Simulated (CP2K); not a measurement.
# [HO2]− (hydroperoxide(1-)) at GFN2-xTB

What is the energy change on altering one bond length of [HO2]− (hydroperoxide(1-)) at GFN2-xTB? 

Program for the calculation: CP2K 2026.2.

5 further runs of the same task are left out: 3 that didn't finish, 2 set aside as unsound or not needed.

## 1. The system as given

The species is [HO2]− (3 atoms), meant as a singlet with charge -1. SMILES: `[O-]O`. The shape is that of a PBE0-D4/def2-TZVPD optimisation.

Bond lengths: O1–O2 1.480 Å, O2–H3 0.961 Å. Angles: O1–O2–H3 100.2°.

## 2. The energy at GFN2-xTB

molecule.pdb reads:

```
HETATM    1 O    MOL A   1      -0.358   1.026  -0.081  1.00  0.00           O
HETATM    2 O    MOL A   1      -0.242  -0.446  -0.181  1.00  0.00           O
HETATM    3 H    MOL A   1       0.600  -0.580   0.262  1.00  0.00           H
END
```

molecule.inp reads:

```
&GLOBAL
  PROJECT_NAME molecule
  RUN_TYPE ENERGY
  PRINT_LEVEL MEDIUM
&END GLOBAL

&FORCE_EVAL
  METHOD QUICKSTEP
  &DFT
    CHARGE -1
    MULTIPLICITY 1
    &QS
      METHOD XTB
      EPS_DEFAULT 1.0E-10
      &XTB
        GFN_TYPE TBLITE
        &TBLITE
          METHOD GFN2
        &END TBLITE
        CHECK_ATOMIC_CHARGES F
      &END XTB
    &END QS
    ! isolated system
    &POISSON
      PERIODIC NONE
      POISSON_SOLVER ANALYTIC
    &END POISSON
    ! SCF settings
    &SCF
      SCF_GUESS ATOMIC
      EPS_SCF 1.0E-06
      MAX_SCF 150
      ADDED_MOS 4
      &DIAGONALIZATION
        ALGORITHM STANDARD
      &END DIAGONALIZATION
      &MIXING
        METHOD DIRECT_P_MIXING
        ALPHA 0.4
      &END MIXING
    &END SCF
    &PRINT
      &MOMENTS
        PERIODIC F
        REFERENCE COM
        MAX_MOMENT 1
      &END MOMENTS
      &MO ON
        ENERGIES T
        OCCUPATION_NUMBERS T
        NDIGITS 6
        &EACH
          QS_SCF 0
        &END EACH
        ADD_LAST NUMERIC
      &END MO
      &HIRSHFELD OFF
      &END HIRSHFELD
    &END PRINT
  &END DFT
  &SUBSYS
    &CELL
      ABC [angstrom] 9 9.6 8.4
      PERIODIC NONE
    &END CELL
    &TOPOLOGY
      COORD_FILE_NAME molecule.pdb
      COORD_FILE_FORMAT PDB
      CONN_FILE_FORMAT OFF
      &CENTER_COORDINATES
      &END CENTER_COORDINATES
    &END TOPOLOGY
  &END SUBSYS
&END FORCE_EVAL
```

On the command line:

```
$ OMP_NUM_THREADS=1 cp2k.psmp -i molecule.inp -o molecule.out
```

Log:

```text
CP2K| version string:                                       CP2K version 2026.2
[...]
 GLOBAL| Method name                                                        CP2K
[...]
 GLOBAL| Run type                                                         ENERGY
[...]
                             - Atoms:                                          3
[...]
                             - Spherical basis functions:                      9
[...]
 Number of electrons:                                                         14
[...]
  *** SCF run converged in    11 steps ***
[...]
  Fermi energy:                                                 0.12143877940389
[...]
 TB_DIPOLE| Moment [Debye]          1.10496547      -1.83352933       0.39770691
 TB_DIPOLE| Derivative [a.u.]       0.00000000       0.00000000       0.00000000
[...]
 ENERGY| Total FORCE_EVAL ( QS ) energy [hartree]             -8.709025971188019
[...]
```

Run time: 1 s. Hardware: 1 thread of Intel Xeon Platinum 8488C (Sapphire Rapids), shared host; peak memory 0.19 GiB.

## 3. The distorted shape

molecule.pdb reads:

```
HETATM    1 O    MOL A   1      -0.392   1.467  -0.051  1.00  0.00           O
HETATM    2 O    MOL A   1      -0.242  -0.446  -0.181  1.00  0.00           O
HETATM    3 H    MOL A   1       0.600  -0.580   0.262  1.00  0.00           H
END
```

gas.inp reads:

```
&GLOBAL
   PROJECT gas
   RUN_TYPE ENERGY
   PRINT_LEVEL MEDIUM
&END GLOBAL
&FORCE_EVAL
   METHOD QUICKSTEP
   &DFT
      CHARGE -1
      &QS
         METHOD XTB
         EPS_DEFAULT 1.0E-10
         &XTB
            GFN_TYPE TBLITE
            &TBLITE
               METHOD GFN2
            &END TBLITE
            CHECK_ATOMIC_CHARGES F
         &END XTB
      &END QS
      # no periodic images
      &POISSON
         PERIODIC NONE
         POISSON_SOLVER ANALYTIC
      &END POISSON
      &SCF
         SCF_GUESS ATOMIC
         EPS_SCF 1.0E-06
         MAX_SCF 150
         ADDED_MOS 4
         &DIAGONALIZATION
            ALGORITHM STANDARD
         &END DIAGONALIZATION
         &MIXING
            METHOD DIRECT_P_MIXING
            ALPHA 0.4
         &END MIXING
      &END SCF
      # extra output
      &PRINT
         &MOMENTS
            PERIODIC F
            REFERENCE COM
            MAX_MOMENT 1
         &END MOMENTS
         &MO ON
            ENERGIES T
            OCCUPATION_NUMBERS T
            NDIGITS 6
            &EACH
               QS_SCF 0
            &END EACH
            ADD_LAST NUMERIC
         &END MO
         &HIRSHFELD OFF
         &END HIRSHFELD
      &END PRINT
   &END DFT
   &SUBSYS
      &CELL
         ABC 9 10 8.4
         PERIODIC NONE
      &END CELL
      &TOPOLOGY
         COORD_FILE_NAME molecule.pdb
         COORD_FILE_FORMAT PDB
         CONN_FILE_FORMAT OFF
         &CENTER_COORDINATES
         &END CENTER_COORDINATES
      &END TOPOLOGY
   &END SUBSYS
&END FORCE_EVAL
```

On the command line:

```
$ OMP_NUM_THREADS=1 cp2k.psmp -i gas.inp > gas.out 2>&1
```

Log:

```text
CP2K| version string:                                       CP2K version 2026.2
[...]
 GLOBAL| Method name                                                        CP2K
[...]
 GLOBAL| Run type                                                         ENERGY
[...]
                             - Atoms:                                          3
[...]
                             - Spherical basis functions:                      9
[...]
 Number of electrons:                                                         14
[...]
  *** SCF run converged in    13 steps ***
[...]
  Fermi energy:                                                -0.09609270657116
[...]
 TB_DIPOLE| Moment [Debye]          1.04226892      -1.45352749       0.40596492
 TB_DIPOLE| Derivative [a.u.]       0.00000000       0.00000000       0.00000000
[...]
 ENERGY| Total FORCE_EVAL ( QS ) energy [hartree]             -8.652051195872591
[...]
```

Run time: 0.99 s. Hardware: 1 thread of Intel Xeon Platinum 8488C (Sapphire Rapids), shared host; peak memory 0.19 GiB.

## 4. What came out

Level: GFN2-xTB.

| quantity | value |
| --- | --- |
| first shape: total energy | -8.70903 Eh |
| first shape: HOMO energy | -1.88 eV |
| first shape: LUMO energy | 4.22 eV |
| first shape: HOMO–LUMO gap | 6.10 eV |
| first shape: dispersion energy | -1.27 kJ/mol |
| distorted shape: total energy | -8.65205 Eh |
| distorted shape: HOMO energy | -3.59 eV |
| distorted shape: LUMO energy | -1.70 eV |
| distorted shape: HOMO–LUMO gap | 1.89 eV |
| distorted shape: dispersion energy | -1.30 kJ/mol |
| energy change with the O1–O2 bond stretched from 1.480 to 1.923 Å | 1.550 eV |

**Reading.** With the O1–O2 bond stretched from 1.480 to 1.923 Å the energy rises by 1.55 eV (150 kJ/mol). The first shape isn't relaxed at this level, so the change isn't measured from a minimum.
